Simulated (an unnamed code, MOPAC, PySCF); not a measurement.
Dimer: CH4 (SMILES C) (first 5 atoms) with CH4 (SMILES C); geometry from B3LYP-D3(BJ)/def2-TZVP.
(charge 0, multiplicity 1):
```xyz
10

C      0.04221    -0.11212     0.06519
H     -0.06439    -1.09326     0.52546
H      0.07892    -0.21941    -1.01808
H     -0.80742     0.51079     0.34105
H      0.96165     0.35403     0.41628
C     -0.04220     0.11209     3.73483
H     -0.25845     1.07550     3.27558
H     -0.79345    -0.61284     3.42489
H      0.94192    -0.22788     3.41568
H     -0.05874     0.21302     4.81919
```

Monomers are frozen at their geometry in the pair; levels with a basis set take the counterpoise correction. Rows marked so take none.

Cores are frozen in the correlated methods. Rows in 6-31G* carry no dispersion term and start afresh at each structure (6-31G* with six Cartesian d functions). The state that PM6 reach isn't checked.

Codes used: unnamed code (Gaussian basis) for Hartree–Fock, density functionals and correlated methods; MOPAC for PM6 (differences of heats of formation); PySCF for 6-31G* rows, the dispersion terms. Each number belongs to the level named beside it.

| level | interaction energy (meV) |
|---|---|
| PM6 | -2.8 |
| BP86/6-31G* (no counterpoise) | 27.8 |
| r2SCAN/def2-TZVPPD | -10.8 |
| r2SCAN-D3(BJ)/def2-TZVPPD | -22.7 |
| PBE0-D3(BJ)/def2-TZVPPD | -26.2 |
| PBE0-D4/def2-TZVPPD | -23.8 |
| CAM-B3LYP-D4/def2-TZVPPD | -20.6 |
| MP2/aug-cc-pVTZ | -19.5 |
| SCS-MP2/aug-cc-pVDZ | (withheld) |

**Question.** Some entries are withheld; supply them.

**Answer.** 
- SCS-MP2/aug-cc-pVDZ, interaction energy (meV): -8.6

The unnamed code is a program for electronic structure.
